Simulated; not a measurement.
Program: an electronic-structure code.

input.yaml

```yaml
crystal:
  periodic: [false, false, false]
  atoms:
    - { symbol: Si, position_ang: [0.0, 0.0, 0.0] }
    - { symbol: F, position_ang: [0.0, 0.0, 1.94] }
    - { symbol: H, position_ang: [1.3768, 0.0, -0.4862] }
    - { symbol: H, position_ang: [-0.6877, 1.1914, -0.4862] }
    - { symbol: H, position_ang: [-0.6877, -1.1914, -0.4862] }
    - { symbol: O, position_ang: [-1.879, 0.0, 0.6243] }
    - { symbol: H, position_ang: [-2.4241, -0.6297, 0.053] }
    - { symbol: H, position_ang: [-1.1493, 0.0, 1.6846] }
magnetization:
  spin_polarized: true
  initial_magnetization: 1
basis:
  gaussian: { orbitals: def2-SVP }
hamiltonian:
  xc: pbe
neb:
  order_check: false
  images: 9
  f_tol: 0.05
  max_iterations: 8
  final_atoms:
    - { symbol: Si, position_ang: [0.0, 0.0, 0.0] }
    - { symbol: F, position_ang: [0.0, 0.0, 1.94] }
    - { symbol: H, position_ang: [1.3768, 0.0, -0.4862] }
    - { symbol: H, position_ang: [-0.6877, 1.1914, -0.4862] }
    - { symbol: H, position_ang: [-0.6877, -1.1914, -0.4862] }
    - { symbol: O, position_ang: [-1.879, 0.0, 0.6243] }
    - { symbol: H, position_ang: [-2.4241, -0.6297, 0.053] }
    - { symbol: H, position_ang: [-1.1493, 0.0, 1.6846] }
  initial_path:
    images:
      - { positions_ang: [[0.0, 0.0, 0.0], [0.0, 0.0, 1.94], [1.3768, 0.0, -0.4862], [-0.6877, 1.1914, -0.4862], [-0.6877, -1.1914, -0.4862], [-1.879, 0.0, 0.6243], [-2.4241, -0.6297, 0.053], [-1.1493, 0.0, 1.6846]] }
      - { positions_ang: [[0.0, 0.0, 0.0], [0.0, 0.0, 1.94], [1.3768, 0.0, -0.4862], [-0.6877, 1.1914, -0.4862], [-0.6877, -1.1914, -0.4862], [-1.879, 0.0, 0.6243], [-2.4241, -0.6297, 0.053], [-1.1493, 0.0, 1.6846]] }
      - { positions_ang: [[0.0, 0.0, 0.0], [0.0, 0.0, 1.94], [1.3768, 0.0, -0.4862], [-0.6877, 1.1914, -0.4862], [-0.6877, -1.1914, -0.4862], [-1.879, 0.0, 0.6243], [-2.4241, -0.6297, 0.053], [-1.1493, 0.0, 1.6846]] }
      - { positions_ang: [[0.0, 0.0, 0.0], [0.0, 0.0, 1.94], [1.3768, 0.0, -0.4862], [-0.6877, 1.1914, -0.4862], [-0.6877, -1.1914, -0.4862], [-1.879, 0.0, 0.6243], [-2.4241, -0.6297, 0.053], [-1.1493, 0.0, 1.6846]] }
      - { positions_ang: [[0.0, 0.0, 0.0], [0.0, 0.0, 1.94], [1.3768, 0.0, -0.4862], [-0.6877, 1.1914, -0.4862], [-0.6877, -1.1914, -0.4862], [-1.879, 0.0, 0.6243], [-2.4241, -0.6297, 0.053], [-1.1493, 0.0, 1.6846]] }
      - { positions_ang: [[0.0, 0.0, 0.0], [0.0, 0.0, 1.94], [1.3768, 0.0, -0.4862], [-0.6877, 1.1914, -0.4862], [-0.6877, -1.1914, -0.4862], [-1.879, 0.0, 0.6243], [-2.4241, -0.6297, 0.053], [-1.1493, 0.0, 1.6846]] }
      - { positions_ang: [[0.0, 0.0, 0.0], [0.0, 0.0, 1.94], [1.3768, 0.0, -0.4862], [-0.6877, 1.1914, -0.4862], [-0.6877, -1.1914, -0.4862], [-1.879, 0.0, 0.6243], [-2.4241, -0.6297, 0.053], [-1.1493, 0.0, 1.6846]] }
      - { positions_ang: [[0.0, 0.0, 0.0], [0.0, 0.0, 1.94], [1.3768, 0.0, -0.4862], [-0.6877, 1.1914, -0.4862], [-0.6877, -1.1914, -0.4862], [-1.879, 0.0, 0.6243], [-2.4241, -0.6297, 0.053], [-1.1493, 0.0, 1.6846]] }
      - { positions_ang: [[0.0, 0.0, 0.0], [0.0, 0.0, 1.94], [1.3768, 0.0, -0.4862], [-0.6877, 1.1914, -0.4862], [-0.6877, -1.1914, -0.4862], [-1.879, 0.0, 0.6243], [-2.4241, -0.6297, 0.053], [-1.1493, 0.0, 1.6846]] }
      - { positions_ang: [[0.0, 0.0, 0.0], [0.0, 0.0, 1.94], [1.3768, 0.0, -0.4862], [-0.6877, 1.1914, -0.4862], [-0.6877, -1.1914, -0.4862], [-1.879, 0.0, 0.6243], [-2.4241, -0.6297, 0.053], [-1.1493, 0.0, 1.6846]] }
      - { positions_ang: [[0.0, 0.0, 0.0], [0.0, 0.0, 1.94], [1.3768, 0.0, -0.4862], [-0.6877, 1.1914, -0.4862], [-0.6877, -1.1914, -0.4862], [-1.879, 0.0, 0.6243], [-2.4241, -0.6297, 0.053], [-1.1493, 0.0, 1.6846]] }
```

Run as:

```bash
$ dft run input.yaml --threads 1 --pin off --max-ram 2048MiB --backend cpu --events-out ev --progress --plain --runs-dir out
```

What happens when this is run?

The input was rejected before any iteration.

```
Error: invalid value for `neb.final_atoms`: is identical to crystal.atoms — the two endpoints must differ for a path to exist
```

Timing: the PBE/def2-SVP path search behind this (8 atoms in its input) lasted 0.03 s of wall time on one thread of Arm Neoverse V1. The host was shared, so the time is rough. The program was a development build.
